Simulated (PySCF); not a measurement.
Level of theory: delta-SCF UKS SCAN, pcX-2 on the ionised atom, pcseg-1 elsewhere, spin-free X2C (PySCF 2.14.0). Geometries: PBE0-D3(BJ)/def2-SVP; isolated species, one conformer each. Values against the vacuum level.

Problem. Rank by computed C 1s binding energy, lowest first.
A. Carbon in `B=C` (CH3B)
B. C1 in `[CH3:1][SiH2:2][O:3][CH:4]=[O:5]`
C. C4 in `[CH:1]#[C:2][CH2:3]/[C:4]([Br:5])=[CH:6]\[CH2:7][F:8]`
D. C2 in `[CH3:1][C:2](=[O:3])[Cl:4]`

Solution. A (289.72 eV), B (290.67 eV), C (291.95 eV), D (295.36 eV).

From the lowest up, the atoms are bonded to: 2 H and B (double bond) (289.72); 3 H and Si (290.67); Br, C (double bond) and C (291.95); O (double bond), Cl and C (295.36).

Problem. Order these sites by rising O 1s binding energy.
A. O3 in `[CH3:1][SiH2:2][O:3][CH:4]=[O:5]`
B. O3 in `[CH3:1][C:2](=[O:3])[O:4][SiH3:5]`
C. Oxygen in `C(C)(C)[S@@](=O)C`

Solution. C (536.14 eV), B (537.89 eV), A (539.20 eV).

From the lowest up, the atoms are bonded to: S (double bond) (536.14); C (double bond) (537.89); C and Si (539.20).

Timing: 6 timed runs behind this (inputs of 5 to 16 atoms) took 4.1 s to 3.2 min of wall time each (median 46 s), on one thread of various Arm Neoverse and Intel Xeon processors (where recorded). Some hosts were shared with other jobs.
